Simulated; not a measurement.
The input, for the program:

```yaml
crystal:
  periodic: [false, false, false]
  atoms:
    - {symbol: Ga, position_ang: [-0.000007, -0.160848, 2.704498]}
    - {symbol: Ga, position_ang: [-0.000033, -0.165630, 0.427603]}
    - {symbol: O, position_ang: [0.000020, -0.265468, -1.348973]}
    - {symbol: H, position_ang: [0.000020, 0.591945, -1.783128]}
basis:
  gaussian: {orbitals: cc-pVDZ}
total_charge: 1
magnetization: {spin_polarized: false, initial_magnetization: 2}
correlation: {active_space: {window: {electrons: 4, orbitals: 4}, states: [{multiplicity: 3, irrep: E1u, weights: [1]}]}}
scf: {lower_state_search: light}
```

```sh
$ dft run in.yaml --threads 1 --pin off --events-out ev --progress --plain --max-ram 2393MiB
```

**Question.** One thing in this input was set wrong on purpose, beside settings that are merely unusual. What is the gravest fault, and what does the program do?

**Answer.** Irrep not in the group. How the run ends: stopped by an error.
```
1414 factors; integrals over basis functions are off by at most 1.4e-7 eV
mean field evaluation 1: about -106700.8673 eV, gradient 6.7e1 eV
mean field evaluation 2: about -106700.8778 eV, gradient 6.7e1 eV
mean field evaluation 4: about -106710.1647 eV, gradient 2.6e1 eV
mean field evaluation 8: about -106712.5972 eV, gradient 2.7e-1 eV
mean field evaluation 16: about -106712.5561 eV, gradient 1.1e0 eV
mean field evaluation 32: about -106709.7057 eV, gradient 9.9e-1 eV
mean field evaluation 64: about -106709.7182 eV, gradient 8.0e-1 eV
mean field evaluation 96: about -106712.6005 eV, gradient 2.9e-2 eV
mean field evaluation 128: about -106712.6004 eV, gradient 7.0e-2 eV
mean field -106712.60052469 eV, -3921.6157368839 hartree, gradient 2.8e-6 eV, S^2 2.000000; 10 other end points of the search recorded, 0 dependent functions left out
reference -106712.60052469 eV, -3921.6157368839 hartree; 36, 34 occupied and 37, 39 virtual orbitals, 1414 factors
Error: the irrep E1u is not accepted for these orbitals, which take A, or 1 to 1
```

Timing: the run behind this (4 atoms in its input) lasted 16 s of wall time on one thread of Arm Neoverse V2. The host was shared, so the time is rough. The program was a development build.
